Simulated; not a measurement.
`C=C(O)C(F)F` + `FCS` → `C=C(O)SCF` + difluoromethane  (substitution at a C–C bond)

Isolated molecules relaxed with PBE0-D4/def2-TZVP; ΔE leaves out vibrations. CCSD(T)/CBS is the MP2 limit (def2-TZVPP, def2-QZVPP) plus CCSD(T) − MP2 in def2-TZVPP, frozen cores. This one scheme is used for every species. Each species was taken in one conformer, which may not be the lowest.

`C=C(O)C(F)F`:

Z-matrix (Å, degrees):
```
C
F 1 1.359
C 1 1.495 2 110.7
F 1 1.366 2 105.9 3 -118.5
H 1 1.091 2 108.9 3 124.6
O 3 1.350 1 115.8 2 -66.8
C 3 1.326 1 121.3 2 111.5
H 6 0.963 3 109.6 1 -13.1
H 7 1.081 3 120.0 1 0.2
H 7 1.082 3 121.2 1 -178.9
```

`FCS`:

Cartesian coordinates in Å:
```
F -0.189 0.052 -1.516
C 0.364 -0.136 -0.272
S -0.856 -0.455 0.997
H 0.955 0.746 -0.027
H 1.006 -1.019 -0.308
H -1.280 0.812 1.125
```

`C=C(O)SCF`:

Cartesian coordinates in Å:
```
C -1.335 -1.572 -0.460
C -0.263 -0.791 -0.378
O 0.936 -1.261 0.029
S -0.338 0.903 -0.870
C 0.523 1.663 0.500
F 1.897 1.487 0.420
H -2.299 -1.155 -0.707
H -1.247 -2.636 -0.278
H 1.625 -0.613 -0.159
H 0.189 1.241 1.449
H 0.314 2.733 0.454
```

`FCF`:

Cartesian coordinates in Å:
```
F -1.101 -0.583 0.403
C 0.056 0.016 0.046
F 0.018 0.273 -1.281
H 0.143 0.963 0.585
H 0.884 -0.669 0.248
```

```csv
species,SCS-MP2/def2-TZVPP energy (Eh)
`C=C(O)C(F)F`,-391.00528
`FCS`,-537.24013
`C=C(O)SCF`,-689.57714
`FCF`,-238.66577
```

Work out ΔE.

ΔE = (-689.57714) + (-238.66577) − (-391.00528) − (-537.24013) = 0.00250 Eh = +0.07 eV. CCSD(T)/CBS gives +0.09 eV.

Largest T1 diagnostic among the species: 0.013.

The D4 term adds −0.05 eV with B3LYP and −0.03 eV with PBE0; it sums over pairs of atoms, weighted by their polarisabilities, and B3LYP, whose exchange is more repulsive, gets the larger term. In def2-TZVPP, CCSD(T) changes the Hartree–Fock value by −0.11 eV (the triples alone add −0.04 eV) and MP2 changes it by −0.18 eV. From PBE to PBE0 (25 % exact exchange), in def2-TZVPP and without D4, ΔE moves by +0.03 eV.

B3LYP here is the variant with VWN-RPA as its local correlation; programs differ in this.

Wall times of runs on species here (5 to 11 atoms): PBE0-D4/def2-TZVPP single point (4 runs), 0.45 to 2.5 s each on 2 to 4 threads; CCSD(T)/def2-QZVPP single point, 17 s on 2 threads; MP2/def2-QZVPP single point (3 runs), 7 to 22 s each on 2 to 4 threads; PBE0-D4/def2-TZVP relaxation (4 runs), 2.4 to 34 s each on 2 to 4 threads; PBE0-D4/def2-TZVP vibrational analysis (2 runs), 7 to 38 s each on 2 threads; CCSD(T)/def2-TZVPP single point (4 runs), 2.5 s to 3.4 min each on 2 to 4 threads. They ran on Arm Neoverse V1 or Intel Xeon Platinum 8488C (where recorded). Some hosts were shared, and the program was a development build.
